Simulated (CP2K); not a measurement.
# Si2H5O (SMILES [SiH2]O[SiH3]) at GFN2-xTB

What is the vertical electron affinity of Si2H5O at GFN2-xTB? 

The results are computed with CP2K 2026.2.

5 further runs of the same task are left out: 2 that didn't finish, 3 set aside as unsound or not needed. Runs told in other sessions of the task aren't counted.

## Step 1: The system as given

The species is Si2H5O (8 atoms), meant as a doublet with charge 0. SMILES: `[SiH2]O[SiH3]`. The shape is that of a PBE0-D4/def2-TZVP optimisation. This is one conformer, not always the lowest.

Bond lengths: Si1–O2 1.637 Å, O2–Si3 1.638 Å, Si1–H4 1.490 Å, Si1–H5 1.494 Å, Si3–H6 1.482 Å, Si3–H7 1.485 Å, Si3–H8 1.486 Å. Angles: Si1–O2–Si3 146.3°, O2–Si1–H4 107.9°, O2–Si1–H5 109.9°, O2–Si3–H6 108.1°, O2–Si3–H7 109.9°, O2–Si3–H8 110.1°, H4–Si1–H5 110.4°, H6–Si3–H7 109.7°, H6–Si3–H8 109.8°, H7–Si3–H8 109.2°.

## Step 2: The energy at GFN2-xTB

molecule.xyz

```xyz
8

Si    -1.281200     0.933000    -0.865900
O     -0.352300    -0.279200    -0.276900
Si     0.765000    -0.723000     0.835900
H     -1.902800     0.458100    -2.133600
H     -0.440600     2.142000    -1.118700
H      1.291900    -2.054600     0.453100
H      0.138100    -0.799300     2.180400
H      1.874100     0.266000     0.869800
```

qs.inp

```
&GLOBAL
    PROJECT qs
    RUN_TYPE ENERGY
    PRINT_LEVEL MEDIUM
&END GLOBAL

&FORCE_EVAL
    METHOD Quickstep
    &DFT
        MULTIPLICITY 2
        UNRESTRICTED_KOHN_SHAM T
        ! Quickstep
        &QS
            METHOD XTB
            EPS_DEFAULT 1.0E-10
            &XTB
                GFN_TYPE TBLITE
                &TBLITE
                    METHOD GFN2
                &END TBLITE
                CHECK_ATOMIC_CHARGES F
            &END XTB
        &END QS
        &POISSON
            PERIODIC NONE
            POISSON_SOLVER ANALYTIC
        &END POISSON
        ! self-consistent field
        &SCF
            SCF_GUESS ATOMIC
            EPS_SCF 1.0E-07
            MAX_SCF 150
            ADDED_MOS 2
            &DIAGONALIZATION
                ALGORITHM STANDARD
            &END DIAGONALIZATION
            &MIXING
                METHOD DIRECT_P_MIXING
                ALPHA 0.4
            &END MIXING
            &SMEAR ON
                METHOD FERMI_DIRAC
                ELECTRONIC_TEMPERATURE [K] 300
                FIXED_MAGNETIC_MOMENT 1.0
            &END SMEAR
        &END SCF
        ! extra output
        &PRINT
            &MOMENTS
                PERIODIC F
                REFERENCE COM
                MAX_MOMENT 1
            &END MOMENTS
            &MO ON
                ENERGIES T
                OCCUPATION_NUMBERS T
                NDIGITS 6
                &EACH
                    QS_SCF 0
                &END EACH
                ADD_LAST NUMERIC
            &END MO
            &HIRSHFELD OFF
            &END HIRSHFELD
        &END PRINT
    &END DFT
    ! structure
    &SUBSYS
        &CELL
            ABC 13.8 14.2 14.3
            PERIODIC NONE
        &END CELL
        &TOPOLOGY
            COORD_FILE_NAME molecule.xyz
            COORD_FILE_FORMAT XYZ
            &CENTER_COORDINATES
            &END CENTER_COORDINATES
        &END TOPOLOGY
    &END SUBSYS
&END FORCE_EVAL
```

Launch:

```
$ OMP_NUM_THREADS=1 cp2k.psmp -i qs.inp -o qs.out
```

What it wrote, cut to the lines that bear on the results:

```text
CP2K| version string:                                       CP2K version 2026.2
[...]
 GLOBAL| Method name                                                        CP2K
[...]
 GLOBAL| Run type                                                         ENERGY
[...]
                             - Atoms:                                          8
[...]
                             - Spherical basis functions:                     27
[...]
 Number of electrons:                                                         10
[...]
  *** SCF run converged in    16 steps ***
[...]
  Fermi energy:                                                -0.26530062071560
[...]
 TB_DIPOLE| Moment [Debye]         -0.69167487       0.83939739       0.39832511
 TB_DIPOLE| Derivative [a.u.]       0.00000000       0.00000000       0.00000000
[...]
 ENERGY| Total FORCE_EVAL ( QS ) energy [hartree]            -10.120906467287041
[...]
```

It took 0.24 s on 1 thread of Arm Neoverse V2, shared host.

## Step 3: The singlet anion, same level

molecule.xyz is that of step 2.

qs.inp

```
&GLOBAL
   PROJECT qs
   RUN_TYPE ENERGY
   PRINT_LEVEL MEDIUM
&END GLOBAL

&FORCE_EVAL
   METHOD QUICKSTEP
   &DFT
      CHARGE -1
      # Quickstep
      &QS
         METHOD XTB
         EPS_DEFAULT 1.0E-10
         &XTB
            GFN_TYPE TBLITE
            &TBLITE
               METHOD GFN2
            &END TBLITE
            CHECK_ATOMIC_CHARGES F
         &END XTB
      &END QS
      # no periodic images
      &POISSON
         PERIODIC NONE
         POISSON_SOLVER ANALYTIC
      &END POISSON
      # SCF settings
      &SCF
         SCF_GUESS ATOMIC
         EPS_SCF 1.0E-07
         MAX_SCF 150
         ADDED_MOS 2
         &DIAGONALIZATION
            ALGORITHM STANDARD
         &END DIAGONALIZATION
         &MIXING
            METHOD DIRECT_P_MIXING
            ALPHA 0.4
         &END MIXING
         &SMEAR ON
            METHOD FERMI_DIRAC
            ELECTRONIC_TEMPERATURE [K] 300
         &END SMEAR
      &END SCF
      &PRINT
         &MOMENTS
            PERIODIC F
            REFERENCE COM
            MAX_MOMENT 1
         &END MOMENTS
         &MO ON
            ENERGIES T
            OCCUPATION_NUMBERS T
            NDIGITS 6
            &EACH
               QS_SCF 0
            &END EACH
            ADD_LAST NUMERIC
         &END MO
         &HIRSHFELD OFF
         &END HIRSHFELD
      &END PRINT
   &END DFT
   &SUBSYS
      &CELL
         ABC 13.8 14.2 14.3
         PERIODIC NONE
      &END CELL
      &TOPOLOGY
         COORD_FILE_NAME molecule.xyz
         COORD_FILE_FORMAT XYZ
         &CENTER_COORDINATES
         &END CENTER_COORDINATES
      &END TOPOLOGY
   &END SUBSYS
&END FORCE_EVAL
```

Launch:

```
$ OMP_NUM_THREADS=1 cp2k.psmp -i qs.inp -o qs.out
```

What it wrote, cut to the lines that bear on the results:

```text
CP2K| version string:                                       CP2K version 2026.2
[...]
 GLOBAL| Method name                                                        CP2K
[...]
 GLOBAL| Run type                                                         ENERGY
[...]
                             - Atoms:                                          8
[...]
                             - Spherical basis functions:                     27
[...]
 Number of electrons:                                                         20
[...]
  *** SCF run converged in    26 steps ***
[...]
  Fermi energy:                                                -0.02563949258999
[...]
 TB_DIPOLE| Moment [Debye]          0.89457069      -1.55277201       3.00473342
 TB_DIPOLE| Derivative [a.u.]       0.00000000       0.00000000       0.00000000
[...]
 ENERGY| Total FORCE_EVAL ( QS ) energy [hartree]            -10.277923010972843
[...]
```

Wall time 0.24 s (1 thread of Arm Neoverse V2, shared host).

## Step 4: Outcome

Level: GFN2-xTB.

| quantity | value |
| --- | --- |
| doublet Si2H5O: total energy | -10.12091 Eh |
| doublet Si2H5O: dipole moment (from atomic charges alone) | 1.16 D |
| doublet Si2H5O: HOMO energy (highest over α and β) | -7.97 eV |
| doublet Si2H5O: LUMO energy (lowest over α and β) | -7.34 eV |
| doublet Si2H5O: dispersion energy | -12.45 kJ/mol |
| singlet anion: total energy | -10.27792 Eh |
| singlet anion: HOMO energy | -1.34 eV |
| singlet anion: LUMO energy | -0.06 eV |
| singlet anion: HOMO–LUMO gap | 1.28 eV |
| singlet anion: dispersion energy | -18.12 kJ/mol |
| vertical electron affinity (to the singlet anion) | 4.273 eV |

In words: At fixed nuclei the extra electron is bound by 4.27 eV (412 kJ/mol). A minimal valence basis can't be trusted even for the sign of an electron affinity. No empirical shift is applied, and without it xTB methods put this difference several eV too high. The dipole (doublet Si2H5O) comes from point charges on the atoms alone, without atomic dipoles, so it is partial.
